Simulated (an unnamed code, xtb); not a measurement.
## Relaxing a trial structure of C2F3O+

The starting geometry of this gas-phase singlet has its atoms placed at random.

```xyz
6

C     0.9132    0.3700   -0.0570
C    -1.0834   -0.4507    0.3402
F    -0.1218   -0.1315    1.0098
F    -0.8615   -1.3993   -1.0924
F    -0.5881   -2.0452   -0.3882
O     0.1823    1.0302    1.5717
```

Problem. Guess where an optimisation with r2SCAN-D4/def2-SVP ends from this start.

Solution. It falls apart into C2FO + F2 (formulas without charges). Distances that change by over a tenth: C1–F3 (1.57 → 2.38 Å), F4–F5 (0.99 → 1.40 Å). Contacts that open: F3–O6 (1.33 → 3.50 Å). Contacts that close: C1–C2 (2.19 → 1.58 Å), C1–O6 (1.90 → 1.13 Å).

The energy falls by 28.27 eV over 24 steps:

```tsv
step	E − E(last) (eV)
1	28.270
4	9.593
6	2.378
9	0.587
11	0.325
14	0.197
16	0.132
19	0.011
21	0.002
24	0.000
```

Final geometry (Å):

```yaml
atoms:
  - { symbol: C, position_ang: [0.4364, 0.4713, 0.7599] }
  - { symbol: C, position_ang: [-0.9971, -0.1796, 0.8111] }
  - { symbol: F, position_ang: [-1.2080, -0.9168, 1.7756] }
  - { symbol: F, position_ang: [-0.8086, -1.5919, -1.7113] }
  - { symbol: F, position_ang: [-0.0609, -1.6742, -0.5272] }
  - { symbol: O, position_ang: [1.0790, 1.2648, 0.2760] }
```

From the same start GFN2-xTB ends elsewhere, in pieces: C2F2O + F.

From so rough a start the end depends on the optimiser's path, so another program may land elsewhere. No frequencies were run, so the end isn't proven a minimum. Run with the unnamed code, 2.4 min on 1 thread of Intel(R) Xeon(R) Processor @ 2.50GHz (Skylake/Cascade Lake), with other jobs on the host.
